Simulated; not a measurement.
C4H6, singlet: reading a ladder of total energies

Geometry: MP2(full)/6-31G*, from the G2/97 set.

```yaml
atoms:
  - { symbol: C, position_ang: [0.0000, -0.6728, 0.7860] }
  - { symbol: C, position_ang: [0.0000, 0.6728, 0.7860] }
  - { symbol: C, position_ang: [0.0000, -0.7820, -0.7219] }
  - { symbol: C, position_ang: [0.0000, 0.7820, -0.7219] }
  - { symbol: H, position_ang: [0.0000, -1.4224, 1.5725] }
  - { symbol: H, position_ang: [0.0000, 1.4224, 1.5725] }
  - { symbol: H, position_ang: [-0.8893, -1.2392, -1.1679] }
  - { symbol: H, position_ang: [0.8893, -1.2392, -1.1679] }
  - { symbol: H, position_ang: [0.8893, 1.2392, -1.1679] }
  - { symbol: H, position_ang: [-0.8893, 1.2392, -1.1679] }
```

Basis STO-3G. Only valence electrons are correlated (noble-gas cores frozen), which leaves 22 electrons in 22 orbitals. Prefix R: restricted or restricted open-shell reference.

Full CI isn't at hand for all of this; RCCSDTQ serves as the reference, and is uncertain by about the last step of the cluster series.

Runs differ by some tens of microhartree through their thresholds, so steps under 0.03 kcal/mol mean nothing.

```tsv
level	total energy (hartree)
RHF	-153.038346
RMP2	-153.264206
RCCSD	-153.326900
RCCSD(T)	-153.329335
RCCSDT	-153.329755
RCCSDT(Q)	-153.330514
RCCSDTQ	-153.330586
```

Task: What is the correlation energy at RCCSDTQ, and what share of it do RMP2 and RCCSD(T) recover?

Result: E(corr) = -153.330586 − (-153.038346) = -0.292240 hartree = -7.952 eV. RMP2: -0.225860 / -0.292240 = 77.29 %. RCCSD(T): -0.290989 / -0.292240 = 99.57 %.

Task: By how many kcal/mol does RCCSD(T) miss RCCSDTQ (1 hartree = 627.509 kcal/mol), and which steps make up the rest?

Result: -153.329335 − (-153.330586) = 0.001251 hartree = 0.79 kcal/mol. Steps: RCCSDT − RCCSD(T) = -0.26, RCCSDT(Q) − RCCSDT = -0.48, RCCSDTQ − RCCSDT(Q) = -0.05 kcal/mol. That is within 1 kcal/mol of the reference in this basis, which itself misses far more of the correlation at the basis-set limit.

Time and hardware: 22 timed runs behind this (inputs of 10 atoms) took 0.42 s to 2.8 min of wall time each (median 1.5 s), on 1 to 2 threads of AMD EPYC 7R13, plus one NVIDIA H100 GPU for 3 of the runs. Among them: CCSD(T)/STO-3G (2 runs), 0.76 to 1.2 s each on one thread; CCSDT(Q)/STO-3G (2 runs), 2.8 to 15 s each on one thread; CCSDTQ/STO-3G (2 runs), 29 s to 2.8 min each on one NVIDIA H100 GPU, with 2 threads. The times give a sense of scale, and aren't a controlled comparison. The hosts and some GPUs were shared with other jobs. The program was a development build.
